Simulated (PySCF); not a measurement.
# singlet CH4ClSi+: TDA-wB97X-D3(BJ)/STO-6G (density fitting with cc-pvqz-jkfit)

We compute the vertical excitations of singlet CH4ClSi+. The job is set up through a Python script.

The calculation is run with PySCF 2.14.0.

5 further runs of the same task are left out: 1 that didn't finish, 4 set aside as unsound or not needed.

### 1 The structure to begin with

CH4ClSi+: 7 atoms, total charge +1, spin state singlet. As SMILES of the parent species, `[SiH2]CCl`. The shape is that of a GFN2-xTB optimisation. This is one conformer, not always the lowest. That shape belongs to the parent species and isn't relaxed for this state.

Bond lengths: Si1–C2 1.907 Å, C2–Cl3 1.791 Å, Si1–H4 1.453 Å, Si1–H5 1.458 Å, C2–H6 1.088 Å, C2–H7 1.090 Å. Angles: Si1–C2–Cl3 109.2°, Si1–C2–H6 113.5°, Si1–C2–H7 112.5°, Cl3–C2–H6 106.7°, Cl3–C2–H7 106.2°, C2–Si1–H4 111.2°, C2–Si1–H5 109.9°, H6–C2–H7 108.3°, H4–Si1–H5 116.2°.

### 2 The vertical excitations at TDA-wB97X-D3(BJ)/STO-6G (density fitting with cc-pvqz-jkfit)

File job.py:

```python
from pyscf import gto, dft, tdscf

mol = gto.M(
    atom='''
Si    -0.545550     0.186730    -1.006000
C      0.561640    -0.080140     0.523650
Cl     0.748560    -1.837440     0.815800
H     -1.797100    -0.541410    -0.881770
H     -0.656700     1.611140    -1.294190
H      1.563960     0.327040     0.409970
H      0.125200     0.334090     1.432550
''',
    basis='sto-6g',
    max_memory=1860,
    verbose=3,
    spin=0,
    cart=True,
    charge=1,
)

mf = dft.RKS(mol, xc='wb97x-d3bj')
mf = mf.density_fit(auxbasis='cc-pvqz-jkfit')
mf.kernel()
if not mf.converged:
    mf = mf.newton().run(mf.mo_coeff, mf.mo_occ)

etot = mf.e_tot
print(f'total energy: {etot:.8f} hartree')

td = mf.TDA()
td.nstates = 8
td.kernel()
td.analyze()
roots = td.e * 27.211386
osc = td.oscillator_strength()
print('state   eV      nm      f')
for i, (w, f) in enumerate(zip(roots, osc), 1):
    print('%3d %9.4f %8.1f %9.5f' % (i, w, 1239.842 / w, f))
```

Started as:

```sh
$ OMP_NUM_THREADS=1 python job.py
```

The program printed:

```text
converged SCF energy = -787.251747133433
total energy: -787.25174713 hartree
Excitation energies (eV)
[2.43699846 2.74485256 5.28931045 5.79804844 6.80337937 8.2584902
 8.32102241 8.3574902 ]

** Singlet excitation energies and oscillator strengths **
state   eV      nm      f
  1    2.4370    508.8   0.00604
  2    2.7449    451.7   0.00794
  3    5.2893    234.4   0.00014
  4    5.7980    213.8   0.00777
  5    6.8034    182.2   0.01638
  6    8.2585    150.1   0.05524
  7    8.3210    149.0   0.00912
  8    8.3575    148.4   0.00623
```

Run time: 10 s. Hardware: 1 thread of Intel Xeon at 2.80GHz (Skylake/Cascade Lake), shared host; peak memory 0.28 GiB.

The roots found:

| excited state | energy (eV) | strength |
| --- | --- | --- |
| 1 | 2.437 | 0.0060 |
| 2 | 2.745 | 0.0079 |
| 3 | 5.289 | 0.0001 |
| 4 | 5.798 | 0.0078 |
| 5 | 6.803 | 0.0164 |
| 6 | 8.258 | 0.0552 |
| 7 | 8.321 | 0.0091 |
| 8 | 8.357 | 0.0062 |

### 3 Outcome

Level: TDA-wB97X-D3(BJ)/STO-6G (density fitting with cc-pvqz-jkfit).

| quantity | value |
| --- | --- |
| ground-state or mean-field energy | -787.25175 Eh |
| HOMO energy (wB97X-D3(BJ) Kohn–Sham orbitals) | -14.37 eV |
| LUMO energy (wB97X-D3(BJ) Kohn–Sham orbitals) | -7.15 eV |
| HOMO–LUMO gap (wB97X-D3(BJ) Kohn–Sham orbitals) | 7.21 eV |
| dispersion energy | -37.78 kJ/mol |
| lowest excitation energy | 2.44 eV |

What this shows: The brightest of the 8 transitions from the ground state lies at 8.26 eV (150 nm, f = 0.055); the lowest, at 2.44 eV, has f = 0.006. Excitation energies in a minimal basis are rough. Mulliken charges of the mean-field density run from -0.28 on C2 to +0.99 on Si1.
